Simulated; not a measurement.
## fcc Sr: longitudinal phonon frequency at L by level of theory

No measured value is used here.

| level (code) | value (cm⁻¹) | cell (Å³/atom) |
|---|---|---|
| LDA | 104 | 48.60 |
| PBEsol | 99 | 51.95 |
| r²SCAN | [?] | 56.77 |

**Question.** Fill in the missing entries.

**Answer.** 
- r²SCAN, value (cm⁻¹): 97

Each level is taken at its own relaxed cell. Cutoffs differ between the levels. The program's density-functional and Hartree–Fock values are scalar-relativistic unless marked +SOC, with PAW data made under PBE.
